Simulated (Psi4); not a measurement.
# HCl (hydrogen chloride) at HF/3-21G

What is the vertical electron affinity of HCl (hydrogen chloride) at HF/3-21G? Input form: a Python script.

Program for the calculation: Psi4 1.11.

## (1) The system as given

HCl has 2 atoms, charge 0, and is taken as a singlet. As SMILES, `Cl`. Geometry: relaxed at PBE0-D4/def2-TZVP.

Bond lengths: Cl1–H2 1.279 Å.

## (2) The energy at HF/3-21G

Contents of calc.py:

```python
import psi4

psi4.set_memory('1600 MB')
psi4.set_num_threads(1)
psi4.core.set_output_file('run.log', False)

m = psi4.geometry("""
0 1
Cl     1.03179046    -0.33731611     0.53063510
H     -1.03179046     0.33731611    -0.53063510
units bohr
symmetry c1
""")

psi4.set_options({
    'basis': '3-21G',
    'puream': True,
    'scf_type': 'pk',
})

result = psi4.energy("hf")
print(f'total energy {result:.8f} hartree = {result * 27.211386:.5f} eV')
```

The run is started by

```sh
python calc.py
```

run.log:

```text
[...]
  Running in c1 symmetry.
[...]
  Nuclear repulsion =    7.034776967508856
[...]
  Multiplicity = 1
[...]
  Nalpha       = 9
  Nbeta        = 9
[...]
    Number of basis functions: 15
[...]
   @RHF iter   1:  -457.84638374249357   -1.17044e-01   1.11528e-02 DIIS/ADIIS
[...]
   @RHF iter   6:  -457.86931159492877   -2.20617e-08   8.93986e-07 DIIS
[...]
    Orbital Energies [Eh]
    ---------------------
    Doubly Occupied:
       1A   -104.115076     2A    -10.512122     3A     -7.976261
       4A     -7.971321     5A     -7.971321     6A     -1.127837
       7A     -0.615919     8A     -0.479353     9A     -0.479353
[...]
  @RHF Final Energy:  -457.86931159492877
   => Energetics <=
    Nuclear Repulsion Energy =              7.0347769675088561
    One-Electron Energy =                -647.3110817816011604
    Two-Electron Energy =                 182.4069932191635246
    Total Energy =                       -457.8693115949288313
[...]
 Multipole Moments:
 ------------------------------------------------------------------------------------
     Multipole            Electronic (a.u.)      Nuclear  (a.u.)        Total (a.u.)
 ------------------------------------------------------------------------------------
 L = 1.  Multiply by 2.5417464519 to convert [e a0] to [Debye]
 Dipole X            :          0.0000000           -0.0000000            0.0000000
 Dipole Y            :          0.0000000           -0.0000000            0.0000000
 Dipole Z            :          0.4699275           -1.1980385           -0.7281111
 Magnitude           :                                                    0.7281111
[...]
```

The script printed:

```text
total energy -457.86931159 hartree = -12459.25858 eV
```

Wall time 2.3 s (1 thread of AMD EPYC 7B13 (Zen 3), shared host); peak memory 0.18 GiB.

## (3) The doublet anion at the same level

Contents of run.py:

```python
import psi4

psi4.set_memory('1600 MB')
psi4.set_num_threads(1)
psi4.core.set_output_file('output.dat', False)

molecule = psi4.geometry("""
-1 2
Cl     1.03179046    -0.33731611     0.53063510
H     -1.03179046     0.33731611    -0.53063510
units au
symmetry c1
""")

psi4.set_options({
    'reference': 'uhf',
    'puream': True,
    'scf_type': 'pk',
    'maxiter': 100,
})

e_tot = psi4.energy('hf/3-21G')
print(f'total energy {e_tot:.8f} hartree = {e_tot * 27.211386:.5f} eV')
```

The run is started by

```sh
python run.py
```

output.dat:

```text
[...]
  Running in c1 symmetry.
[...]
  Nuclear repulsion =    7.034776967508856
[...]
  Multiplicity = 2
[...]
  Nalpha       = 10
  Nbeta        = 9
[...]
    Number of basis functions: 15
[...]
   @UHF iter   1:  -457.69372508218021    3.56150e-02   1.30561e-02 ADIIS/DIIS
[...]
   @UHF iter   7:  -457.71719147816623   -8.61451e-09   8.96464e-07 DIIS
[...]
   @S^2 Observed:                7.512694406E-01
[...]
    Orbital Energies [Eh]
    ---------------------
    Alpha Occupied:
       1A   -103.768807     2A    -10.168176     3A     -7.634556
       4A     -7.626656     5A     -7.626656     6A     -0.812535
       7A     -0.338656     8A     -0.173253     9A     -0.173253
      10A      0.132810
    Alpha Virtual:
      11A      0.991371    12A      1.065343    13A      1.069770
      14A      1.069770    15A      1.433250
    Beta Occupied:
[...]
  @UHF Final Energy:  -457.71719147816623
   => Energetics <=
    Nuclear Repulsion Energy =              7.0347769675088561
    One-Electron Energy =                -653.1766285059647998
    Two-Electron Energy =                 188.4246600602897104
    Total Energy =                       -457.7171914781662281
  UHF NO Occupations:
  HONO-2 :    8  A 1.9998728
  HONO-1 :    9  A 1.9995713
  HONO-0 :   10  A 1.0000000
  LUNO+0 :   11  A 0.0004287
  LUNO+1 :   12  A 0.0001272
[...]
 Multipole Moments:
 ------------------------------------------------------------------------------------
     Multipole            Electronic (a.u.)      Nuclear  (a.u.)        Total (a.u.)
 ------------------------------------------------------------------------------------
 L = 1.  Multiply by 2.5417464519 to convert [e a0] to [Debye]
 Dipole X            :         -0.0000000           -0.0000000           -0.0000000
 Dipole Y            :          0.0000000           -0.0000000            0.0000000
 Dipole Z            :          1.7863943           -1.1980385            0.5883558
 Magnitude           :                                                    0.5883558
[...]
```

The script printed:

```text
total energy -457.71719148 hartree = -12455.11918 eV
```

It took 2.5 s on 1 thread of AMD EPYC 7B13 (Zen 3), shared host; peak memory 0.18 GiB.

## (4) Outcome

Level: HF/3-21G.

| quantity | value |
| --- | --- |
| singlet HCl: total energy | -457.86931 Eh |
| singlet HCl: dipole moment | 1.85 D |
| singlet HCl: HOMO energy | -13.04 eV |
| singlet HCl: LUMO energy | 4.67 eV |
| singlet HCl: HOMO–LUMO gap | 17.72 eV |
| doublet anion: total energy | -457.71719 Eh |
| doublet anion: HOMO energy (highest over α and β) | 3.61 eV |
| doublet anion: LUMO energy (lowest over α and β) | 15.17 eV |
| doublet anion: ⟨S²⟩ | 0.751 |
| vertical electron affinity (to the doublet anion) | -4.139 eV |

What this shows: The anion lies 4.14 eV (399 kJ/mol) above the neutral: the electron isn't bound at this level, and such a value depends on the basis. Without diffuse functions anions come out too high. Hartree–Fock misses the correlation that binds many anions. The HOMO (doublet anion) lies at positive energy, 3.61 eV: the electron is unbound at this level or held by a compact basis; values depend on the basis.
